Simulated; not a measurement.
Results of LC-ωPBE (plane waves, PAW) for diamond-structure Ge.

Settings: plane-wave cutoff 460 eV, 8×8×8 k mesh, Fermi–Dirac smearing 0.01 eV, scalar-relativistic PAW data made under PBE.

Properties against volume:

```json
[
 {"V (Å³/atom)": "20.474", "P (GPa)": "5.60", "direct gap at Γ (eV)": "6.272", "smallest gap on the k mesh (eV)": "4.870"},
 {"V (Å³/atom)": "20.761", "P (GPa)": "3.97", "direct gap at Γ (eV)": "6.090", "smallest gap on the k mesh (eV)": "4.886"},
 {"V (Å³/atom)": "21.013", "P (GPa)": "2.63", "direct gap at Γ (eV)": "5.933", "smallest gap on the k mesh (eV)": "4.898"},
 {"V (Å³/atom)": "21.552", "P (GPa)": "0.02", "direct gap at Γ (eV)": "5.601", "smallest gap on the k mesh (eV)": "4.922"},
 {"V (Å³/atom)": "22.090", "P (GPa)": "-2.27", "direct gap at Γ (eV)": "5.275", "smallest gap on the k mesh (eV)": "4.879"},
 {"V (Å³/atom)": "22.629", "P (GPa)": "-4.27", "direct gap at Γ (eV)": "4.956", "smallest gap on the k mesh (eV)": "4.754"},
 {"V (Å³/atom)": "22.974", "P (GPa)": "-5.42", "direct gap at Γ (eV)": "4.755", "smallest gap on the k mesh (eV)": "4.675"}
]
```

The fundamental gap (4.92 eV at the equilibrium volume, on the SCF mesh) lies elsewhere than Γ–Γ.

Spin–orbit coupling is not included.
